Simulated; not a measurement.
**UB3LYP/6-31G(d) (spherical functions) run of C2H3Si (SMILES C#C[SiH2])**

What is the vertical electron affinity of C2H3Si at UB3LYP/6-31G* (spherical functions)? 

The calculation is run with an electronic-structure code.

39 further runs of the same task are left out: 39 set aside as unsound or not needed. Runs told in other sessions of the task aren't counted.

## Step 1: The structure to begin with

C2H3Si has 6 atoms, charge 0, and is taken as a doublet. SMILES: `C#C[SiH2]`. Geometry: relaxed at PBE0-D4/def2-TZVP.

Bond lengths: C1–C2 1.210 Å, C2–Si3 1.803 Å, C1–H4 1.066 Å, Si3–H5 1.484 Å, Si3–H6 1.484 Å. Angles: C1–C2–Si3 174.9°, C2–C1–H4 179.3°, C2–Si3–H5 111.4°, C2–Si3–H6 111.4°, H5–Si3–H6 112.5°.

## Step 2: A single-point energy at UB3LYP/6-31G(d) (spherical functions)

job.yaml

```yaml
crystal:
  periodic: [false, false, false]
  atoms:
    - {symbol: C, position_ang: [1.019700, -1.302300, 0.535000]}
    - {symbol: C, position_ang: [0.376000, -0.354500, 0.145700]}
    - {symbol: Si, position_ang: [-0.444500, 1.136900, -0.449500]}
    - {symbol: H, position_ang: [1.575400, -2.144400, 0.879400]}
    - {symbol: H, position_ang: [-1.137600, 0.894600, -1.738800]}
    - {symbol: H, position_ang: [-1.346900, 1.705600, 0.581800]}
basis:
  gaussian: {orbitals: 6-31G_st_-spherical.json}
magnetization: {spin_polarized: true, initial_magnetization: 1}
hamiltonian: {xc: {name: B3LYP}}
accuracy: high
output: {orbitals: {seedname: orbitals}}
```

The basis set 6-31G* is read from a file made from the Basis Set Exchange's data (not shown).

Command:

```console
$ dft run job.yaml --threads 1 --pin off --max-ram 2610MiB --events-out events.jsonl --progress --plain --runs-dir runs
```

What it wrote:

```text
Warning: RAYON_NUM_THREADS=1 ignored (pool sized by the plan → 1); use --threads N
Functional definition: B3LYP
  name "B3LYP"
  parameter a0 = 0.2
  parameter ax = 0.72
  parameter ac = 0.81
  exchange = (1 - a0 - ax)*slater_x + ax*b88_x + a0*exact_x
  correlation = (1 - ac)*vwn_rpa_c + ac*lyp_c
1100 factors; integrals over basis functions are off by at most 3.4e-9 eV
mean field evaluation 1: about -9992.4706 eV, gradient 2.8e1 eV
mean field evaluation 2: about -9984.2930 eV, gradient 4.3e1 eV
mean field evaluation 4: about -9996.6798 eV, gradient 7.8e0 eV
mean field evaluation 8: about -9997.1162 eV, gradient 7.8e-2 eV
mean field evaluation 16: about -9997.1163 eV, gradient 1.4e-4 eV
mean field -9997.11626945 eV, -367.3872466136 hartree, gradient 4.1e-8 eV, S^2 0.756020; 0 other end points of the search recorded, 0 dependent functions left out
reference -9997.11630433 eV, -367.3872478954 hartree; 15, 14 occupied and 37, 38 virtual orbitals, 1100 factors
Total energy: -9997.11630433 eV, -367.3872478954 hartree
```

It took 2 s on 1 thread of AMD EPYC 9R45 (Zen 5), shared host; peak memory 0.21 GiB.

## Step 3: The singlet anion, same level

molecule.yaml

```yaml
crystal:
  periodic: [false, false, false]
  atoms:
    - {symbol: C, position_ang: [1.019700, -1.302300, 0.535000]}
    - {symbol: C, position_ang: [0.376000, -0.354500, 0.145700]}
    - {symbol: Si, position_ang: [-0.444500, 1.136900, -0.449500]}
    - {symbol: H, position_ang: [1.575400, -2.144400, 0.879400]}
    - {symbol: H, position_ang: [-1.137600, 0.894600, -1.738800]}
    - {symbol: H, position_ang: [-1.346900, 1.705600, 0.581800]}
basis:
  gaussian: {orbitals: 6-31G_st_-spherical.json}
total_charge: -1
hamiltonian: {xc: {name: B3LYP}}
accuracy: high
output: {orbitals: {seedname: orbitals}}
```

The basis set 6-31G* is read from a file made from the Basis Set Exchange's data (not shown).

Command:

```console
$ dft run molecule.yaml --threads 1 --pin off --max-ram 2610MiB --events-out events.jsonl --progress --plain --runs-dir runs
```

What it wrote:

```text
Warning: RAYON_NUM_THREADS=1 ignored (pool sized by the plan → 1); use --threads N
Functional definition: B3LYP
  name "B3LYP"
  parameter a0 = 0.2
  parameter ax = 0.72
  parameter ac = 0.81
  exchange = (1 - a0 - ax)*slater_x + ax*b88_x + a0*exact_x
  correlation = (1 - ac)*vwn_rpa_c + ac*lyp_c
1100 factors; integrals over basis functions are off by at most 3.4e-9 eV
mean field evaluation 1: about -9996.8292 eV, gradient 1.7e1 eV
mean field evaluation 2: about -9997.1747 eV, gradient 1.5e1 eV
mean field evaluation 4: about -9997.8119 eV, gradient 1.3e0 eV
mean field evaluation 8: about -9997.8141 eV, gradient 1.7e-2 eV
mean field evaluation 16: about -9997.8141 eV, gradient 1.1e-6 eV
mean field -9997.81407300 eV, -367.4128904210 hartree, gradient 4.8e-8 eV, S^2 0.000000; 0 other end points of the search recorded, 0 dependent functions left out
reference -9997.81410867 eV, -367.4128917319 hartree; 15, 15 occupied and 37, 37 virtual orbitals, 1100 factors
Total energy: -9997.81410867 eV, -367.4128917319 hartree
```

It took 0.94 s on 1 thread of AMD EPYC 9R45 (Zen 5), shared host; peak memory 0.15 GiB.

## Step 4: Outcome

At UB3LYP/6-31G* (spherical functions):

| quantity | value |
| --- | --- |
| doublet C2H3Si: total energy | -367.38725 Eh |
| doublet C2H3Si: HOMO energy (highest over α and β) | -5.72 eV |
| doublet C2H3Si: LUMO energy (lowest over α and β) | -2.88 eV |
| doublet C2H3Si: ⟨S²⟩ | 0.756 |
| singlet anion: total energy | -367.41289 Eh |
| singlet anion: HOMO energy | 1.54 eV |
| singlet anion: LUMO energy | 5.89 eV |
| singlet anion: HOMO–LUMO gap (to an unbound level, set by the basis) | 4.35 eV |
| vertical electron affinity (to the singlet anion) | 0.698 eV |

In words: At fixed nuclei the extra electron is bound by 0.70 eV (16.1 kcal/mol). The basis has no diffuse functions, so the error can be as large as this value. The HOMO (singlet anion) lies at positive energy, 1.54 eV, from the functional's self-interaction, a short basis or an electron that isn't bound; only total energies against the neutral tell.
